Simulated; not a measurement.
A run for the program: SC-NEVPT2 on CASSCF(12,8)/cc-pVDZ on O2, 2S+1 = 3, a point of a bond scan (R = 1.204 Å).

Input:
```yaml
crystal:
  periodic: [false, false, false]
  atoms:
    - {symbol: O, position_ang: [-0.00000000, -0.00000000, -0.60212117]}
    - {symbol: O, position_ang: [0.00000000, 0.00000000, 0.60212117]}
basis:
  gaussian:
    orbitals: cc-pVDZ
    pivot_positions_ang: [[-0.00000000, -0.00000000, -0.60212117], [0.00000000, 0.00000000, 0.60212117]]
magnetization: {spin_polarized: false, initial_magnetization: 2}
correlation: {method: sc_nevpt2, electrons: outside_noble_gas, active_space: {window: {electrons: 12, orbitals: 8}}}
output: {orbitals: {seedname: ./end}}
```

Program output:

```
Functional definition: HF
[...]
integrals: 0.00 GiB planned
275 factors; integrals over basis functions are off by at most 7.9e-5 eV
mean field: 0.05 GiB planned
mean field evaluation 1: about -4070.5852 eV, gradient 1.6e1 eV
mean field evaluation 2: about -4070.5863 eV, gradient 1.6e1 eV
mean field evaluation 4: about -4071.0592 eV, gradient 5.4e-1 eV
mean field evaluation 8: about -4071.0602 eV, gradient 2.3e-6 eV
mean field evaluation 16: about -4071.0630 eV, gradient 9.4e-4 eV
mean field evaluation 32: about -4071.0619 eV, gradient 6.8e-2 eV
mean field -4071.06297066 eV, -149.6088047062 hartree, gradient 2.1e-6 eV, S^2 2.000000; 4 other end points of the search recorded, 0 dependent functions left out
reference -4071.06019768 eV, -149.6087028012 hartree; 9, 7 occupied and 19, 21 virtual orbitals, 275 factors
configuration interaction: 0.04 GiB planned
configuration interaction: 0.00 GiB planned
state -4073.92034131 eV, -149.7138111406 hartree
state -4073.92034131 eV, -149.7138111406 hartree; corrected -4080.21756731 eV, -149.9452299277 hartree
Total energy: -4080.21756731 eV, -149.9452299277 hartree
```

The run converged.

Cost: about 0.8 core-seconds (a rough figure).
